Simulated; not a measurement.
# B2NH5 (SMILES BNB): RPA@PBE0/aug-cc-pVDZ

What is the vertical singlet–triplet gap of B2NH5 at RPA@PBE0/aug-cc-pVDZ? 

Program for the calculation: unnamed code.

52 further runs of the same task are left out: 52 set aside as unsound or not needed.

## 1. Starting point

The species is B2NH5 (8 atoms), meant as a singlet with charge 0. As SMILES, `BNB`. The coordinates come from a PBE0-D4/def2-TZVP relaxation.

Bond lengths: B1–N2 1.417 Å, N2–B3 1.417 Å, B1–H4 1.194 Å, B1–H5 1.197 Å, N2–H6 1.011 Å, B3–H7 1.197 Å, B3–H8 1.194 Å. Angles: B1–N2–B3 125.8°, B1–N2–H6 117.1°, B3–N2–H6 117.1°, N2–B1–H4 118.5°, N2–B1–H5 119.5°, N2–B3–H7 119.4°, N2–B3–H8 118.5°, H4–B1–H5 122.0°, H7–B3–H8 122.0°.

## 2. A single-point energy at RPA@PBE0/aug-cc-pVDZ

File run.yaml:

```yaml
crystal:
  periodic: [false, false, false]
  atoms:
    - {symbol: B, position_ang: [-0.828200, 0.654900, -0.693300]}
    - {symbol: N, position_ang: [0.260000, 0.377700, 0.170800]}
    - {symbol: B, position_ang: [0.695200, -0.910900, 0.567700]}
    - {symbol: H, position_ang: [-1.449400, -0.261400, -1.140100]}
    - {symbol: H, position_ang: [-1.097800, 1.791200, -0.954100]}
    - {symbol: H, position_ang: [0.771000, 1.169500, 0.536500]}
    - {symbol: H, position_ang: [1.631600, -1.014200, 1.305600]}
    - {symbol: H, position_ang: [0.109700, -1.864100, 0.150900]}
basis:
  gaussian:
    orbitals: aug-cc-pVDZ
correlation:
  method: rpa
  frozen_orbitals: {B: 1, H: 0, "N": 1}
accuracy: high
hamiltonian:
  xc: pbe0
```

Run with:

```
dft run run.yaml --threads 1 --pin off --max-ram 3480MiB --events-out events.jsonl --progress --plain --runs-dir runs
```

What it wrote:

```text
Warning: RAYON_NUM_THREADS=1 ignored (pool sized by the plan → 1); use --threads N
Functional definition: PBE0
  name "PBE0"
  parameter a = 0.25
  parameter kappa = 0.804
  parameter beta = 0.06672455060314922
  exchange = (1 - a)*pbe_x(kappa = kappa, mu = beta*pi^2/3) + a*exact_x
  correlation = pbe_c(beta = beta)
2268 factors; integrals over basis functions are off by at most 2.9e-9 eV
mean field evaluation 1: about -2915.2767 eV, gradient 5.4e1 eV
mean field evaluation 2: about -2915.2718 eV, gradient 5.4e1 eV
mean field evaluation 4: about -2921.4172 eV, gradient 7.3e0 eV
mean field evaluation 8: about -2921.5419 eV, gradient 2.1e-1 eV
mean field evaluation 16: about -2921.5421 eV, gradient 3.3e-6 eV
mean field -2921.54206322 eV, -107.3646905311 hartree, gradient 2.7e-8 eV, S^2 0.000000; 0 other end points of the search recorded, 0 dependent functions left out
3 core orbitals not correlated: weight in the atoms' cores, before any rotation towards them, 1.000 or more for the frozen orbitals, at most 0.000 for the correlated occupied ones
reference -2905.63836428 eV, -106.7802403748 hartree; 8, 8 occupied and 103, 103 virtual orbitals, 2268 factors
Total energy: -2920.83638481 eV, -107.3387573276 hartree
```

Run time: 14 s. Hardware: 1 thread of Arm Neoverse V1, shared host; peak memory 0.4 GiB.

## 3. The triplet, same level

File input.yaml:

```yaml
crystal:
  periodic: [false, false, false]
  atoms:
    - symbol: B
      position_ang: [-0.828200, 0.654900, -0.693300]
    - symbol: N
      position_ang: [0.260000, 0.377700, 0.170800]
    - symbol: B
      position_ang: [0.695200, -0.910900, 0.567700]
    - symbol: H
      position_ang: [-1.449400, -0.261400, -1.140100]
    - symbol: H
      position_ang: [-1.097800, 1.791200, -0.954100]
    - symbol: H
      position_ang: [0.771000, 1.169500, 0.536500]
    - symbol: H
      position_ang: [1.631600, -1.014200, 1.305600]
    - symbol: H
      position_ang: [0.109700, -1.864100, 0.150900]
basis:
  gaussian: {orbitals: aug-cc-pVDZ}
magnetization: {spin_polarized: true, initial_magnetization: 2}
hamiltonian: {xc: pbe0}
correlation: {method: rpa, frozen_orbitals: {B: 1, H: 0, "N": 1}}
accuracy: high
```

Run with:

```
dft run input.yaml --threads 1 --pin off --max-ram 3480MiB --events-out events.jsonl --progress --plain --runs-dir runs
```

What it wrote, cut to the lines that bear on the results:

```text
Warning: RAYON_NUM_THREADS=1 ignored (pool sized by the plan → 1); use --threads N
[... 2 set-up lines as earlier in the session ...]
[...]
2268 factors; integrals over basis functions are off by at most 2.9e-9 eV
[...]
mean field -2915.86715164 eV, -107.1561413771 hartree, gradient 7.1e-8 eV, S^2 2.021738; 6 other end points of the search recorded, 0 dependent functions left out
3 core orbitals not correlated: weight in the atoms' cores, before any rotation towards them, 1.000 or more for the frozen orbitals, at most 0.000 for the correlated occupied ones
reference -2898.11207297 eV, -106.5036542708 hartree; 9, 7 occupied and 102, 104 virtual orbitals, 2268 factors
Total energy: -2914.74157431 eV, -107.1147771729 hartree
```

Run time: 73 s. Hardware: 1 thread of Arm Neoverse V1, shared host; peak memory 0.57 GiB.

## 4. Summary of results

At RPA@PBE0/aug-cc-pVDZ, 3 core orbitals frozen:

| quantity | value |
| --- | --- |
| singlet: total energy | -107.33876 Eh |
| singlet: RPA correlation energy (valence) | -558.5 mEh |
| triplet: total energy | -107.11478 Eh |
| triplet: RPA correlation energy (valence) | -611.1 mEh |
| triplet: ⟨S²⟩ of the reference determinant | 2.022 |
| vertical energy of the triplet above the singlet | 6.095 eV |

At this shape the triplet lies 6.09 eV (588 kJ/mol) above the singlet.
